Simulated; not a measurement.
One start relaxed at several levels (unnamed code in def2-TZVP; correlated levels with the program's default frozen cores; the program runs unrestricted): CH2, multiplicity 3.

```xyz
3

C      0.0164     0.4484    -0.0224
H     -0.9198    -0.2337    -0.0022
H      0.9033    -0.2147     0.0246
```
Charge 0, spin multiplicity 3.

CCSD(T) started from a stationary point reached with PBE0/def2-TZVP. Bonds are judged by distance (1.2 times the sum of covalent radii, 1.32 for bridging hydrogen, 1.5 where pieces are held stiffly; atoms across a flat four-ring of two O, N, S or halogen bridges, and doubly bridged s-block atoms, are not joined).

The multiplicity alone is fixed; the levels may sit in different spatial states.

```csv
level,first stationary point,lowering from it (kcal/mol),final structure,point group,C–H bonds (Å),lowest mode (cm⁻¹),"rough cost (core-s, shared machine)"
PBE,minimum,0.0,same bonds,C2v,1.086,1008,3
r2SCAN,minimum,0.0,same bonds,C2v,1.079,1060,6
B3LYP (VWN5),minimum,0.0,same bonds,C2v,1.079,1056,4
PBE0,minimum,0.0,same bonds,C2v,1.079,1055,3
CCSD(T),minimum,0.0,same bonds,C2v,___,___,20 (from a pre-relaxed start)
```

Q: Estimate the withheld CCSD(T) entries.

A: 
- CCSD(T), C–H bonds (Å): 1.080
- CCSD(T), lowest mode (cm⁻¹): 1097

No other multiplicity that converged ends lower.
PBE, r2SCAN, B3LYP (VWN5), PBE0: At the end point <S²> = 2.01.
CCSD(T): At the end point <S²> of the reference = 2.02.
